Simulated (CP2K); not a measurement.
**S2F2 (Thio-thionyl fluoride) at PM6**

Aim: the vertical ionisation energy of S2F2 (Thio-thionyl fluoride) at PM6, from 2 runs. 

Program for the calculation: CP2K 2026.2.

5 further runs of the same task are left out: 4 that didn't finish, 1 set aside as unsound or not needed.

## 1. The system as given

The species is S2F2 (4 atoms), meant as a singlet with charge 0. As SMILES, `FS(F)=S`. Geometry: relaxed at PBE0-D4/def2-TZVP.

Bond lengths: F1–S2 1.606 Å, S2–F3 1.606 Å, S2–S4 1.859 Å. Angles: F1–S2–F3 92.0°, F1–S2–S4 107.9°, F3–S2–S4 107.9°.

## 2. The energy at PM6

Input file gas.inp:

```
&GLOBAL
   PROJECT gas
   RUN_TYPE ENERGY
   PRINT_LEVEL MEDIUM
&END GLOBAL
&FORCE_EVAL
   METHOD Quickstep
   &DFT
      &QS
         METHOD PM6
         EPS_DEFAULT 1.0E-10
         &SE
            &COULOMB
               CUTOFF [angstrom] 50
               RC_RANGE [angstrom] 0
            &END COULOMB
            &EXCHANGE
               CUTOFF [angstrom] 50
               RC_RANGE [angstrom] 0
            &END EXCHANGE
         &END SE
      &END QS
      &POISSON
         PERIODIC NONE
         POISSON_SOLVER ANALYTIC
      &END POISSON
      &SCF
         SCF_GUESS ATOMIC
         EPS_SCF 1.0E-07
         MAX_SCF 80
         &DIAGONALIZATION
            ALGORITHM STANDARD
         &END DIAGONALIZATION
         &MIXING
            METHOD DIRECT_P_MIXING
            ALPHA 0.4
         &END MIXING
      &END SCF
      &PRINT
         &MOMENTS
            PERIODIC F
            REFERENCE COM
            MAX_MOMENT 1
         &END MOMENTS
         &MO ON
            ENERGIES T
            OCCUPATION_NUMBERS T
            NDIGITS 6
            &EACH
               QS_SCF 0
            &END EACH
            ADD_LAST NUMERIC
         &END MO
         &HIRSHFELD OFF
         &END HIRSHFELD
      &END PRINT
   &END DFT
   &SUBSYS
      &CELL
         ABC 9.3 10.5 10.4
         PERIODIC NONE
      &END CELL
      &COORD
         F      5.301220     5.710155     6.376320
         S      4.085400     5.283295     5.418000
         F      4.879750     3.990925     4.891080
         S      3.998780     6.509075     4.023680
      &END COORD
   &END SUBSYS
&END FORCE_EVAL
```

The run is started by

```
$ OMP_NUM_THREADS=1 cp2k.psmp gas.inp > gas.out
```

Log, cut to the lines that bear on the results:

```text
CP2K| version string:                                       CP2K version 2026.2
[...]
 GLOBAL| Method name                                                        CP2K
[...]
 GLOBAL| Run type                                                         ENERGY
[...]
                             - Atoms:                                          4
[...]
                             - Spherical basis functions:                     26
[...]
 Number of electrons:                                                         26
[...]
     1 P_Mix/Diag. 0.40E+00    0.0     0.88706472       -44.5902503128 -4.46E+01
[...]
    31 DIIS/Diag.  0.13E-06    0.0     0.00000008       -47.4221739263 -1.28E-13
  *** SCF run converged in    31 steps ***
  Core-core repulsion energy [eV]:                           1464.91813171025660
  Core Hamiltonian energy [eV]:                             -2122.59137663105366
  Two-electron integral energy [eV]:                        -1265.49946620221772
  Electronic energy [eV]:                                   -2755.34110973216229
  Total energy [eV]:                                        -1290.42297802190592
  Atomic reference energy [eV]:                              1287.19825531508923
  Heat of formation [kcal/mol]:                               -74.36387811699460
[...]
 SE_DIPOLE| Moment [Debye]          1.85870570       0.25132672      -0.81846091
 SE_DIPOLE| Derivative [a.u.]       0.00000000       0.00000000       0.00000000
 ENERGY| Total FORCE_EVAL ( QS ) energy [hartree]            -47.422173926336058
[...]
```

It took 0.22 s on 1 thread of Arm Neoverse V2, shared host.

## 3. The doublet cation, same level

Input file mol.inp:

```
&GLOBAL
   PROJECT mol
   RUN_TYPE ENERGY
   PRINT_LEVEL MEDIUM
&END
&FORCE_EVAL
   METHOD Quickstep
   &DFT
      CHARGE 1
      MULTIPLICITY 2
      SPIN_POLARIZED T
      &QS
         METHOD PM6
         EPS_DEFAULT 1.0E-10
         &SE
            &COULOMB
               CUTOFF [angstrom] 50
               RC_RANGE [angstrom] 0
            &END
            &EXCHANGE
               CUTOFF [angstrom] 50
               RC_RANGE [angstrom] 0
            &END
         &END
      &END
      &POISSON
         PERIODIC NONE
         POISSON_SOLVER ANALYTIC
      &END
      # SCF settings
      &SCF
         SCF_GUESS ATOMIC
         EPS_SCF 1.0E-07
         MAX_SCF 40
         &OT
            MINIMIZER CG
            PRECONDITIONER FULL_SINGLE_INVERSE
         &END
         &OUTER_SCF
            EPS_SCF 1.0E-07
            MAX_SCF 10
         &END
      &END
      &PRINT
         &MOMENTS
            PERIODIC F
            REFERENCE COM
            MAX_MOMENT 1
         &END
         &MO_CUBES
            NLUMO 3
            NHOMO -1
            WRITE_CUBE F
         &END
         &HIRSHFELD OFF
         &END
      &END
   &END
   &SUBSYS
      # vacuum box
      &CELL
         ABC 9.3 10.5 10.4
         PERIODIC NONE
      &END
      &COORD
         F      5.301220     5.710155     6.376320
         S      4.085400     5.283295     5.418000
         F      4.879750     3.990925     4.891080
         S      3.998780     6.509075     4.023680
      &END
   &END
&END
```

The run is started by

```
$ OMP_NUM_THREADS=1 cp2k.psmp mol.inp > mol.out
```

Log, cut to the lines that bear on the results:

```text
CP2K| version string:                                       CP2K version 2026.2
[...]
 GLOBAL| Method name                                                        CP2K
[...]
 GLOBAL| Run type                                                         ENERGY
[...]
                             - Atoms:                                          4
[...]
                             - Spherical basis functions:                     26
[...]
 Number of electrons:                                                         13
[...]
     1 OT CG       0.80E-01    0.0     0.18489035       -44.3306675100 -4.43E+01
[...]
    19 OT CG       0.61E+00    0.0     0.00000009       -47.0905230855 -2.27E-12
  *** SCF run converged in    19 steps ***
  Core-core repulsion energy [eV]:                           1464.91813171025660
  Core Hamiltonian energy [eV]:                             -2075.20872945355813
  Two-electron integral energy [eV]:                        -1342.21540388198832
  Electronic energy [eV]:                                   -2746.31643139455218
  Total energy [eV]:                                        -1281.39829968429581
  Atomic reference energy [eV]:                              1287.19825531508923
  Heat of formation [kcal/mol]:                               133.75016484380123
[...]
 SE_DIPOLE| Moment [Debye]          2.78950469      -1.59630436       1.05606990
 SE_DIPOLE| Derivative [a.u.]       0.00000000       0.00000000       0.00000000
 *** WARNING in qs_scf_post_se.F:140 :: Printing of MO cube files not ***
 *** implemented for Semi-Empirical method.                           ***
 ENERGY| Total FORCE_EVAL ( QS ) energy [hartree]            -47.090523085453313
[...]
```

It took 2.4 s on 1 thread of Arm Neoverse V2, shared host.

## 4. Results

Level: PM6.

| quantity | value |
| --- | --- |
| singlet S2F2: total energy | -47.42217 Eh |
| singlet S2F2: dipole moment | 2.05 D |
| singlet S2F2: HOMO energy | -9.66 eV |
| singlet S2F2: heat of formation | -74.4 kcal/mol |
| doublet cation: total energy | -47.09052 Eh |
| doublet cation: heat of formation | 133.8 kcal/mol |
| vertical ionisation energy (to the doublet cation) | 9.025 eV |

In words: The vertical ionisation energy comes to 9.02 eV (208 kcal/mol).
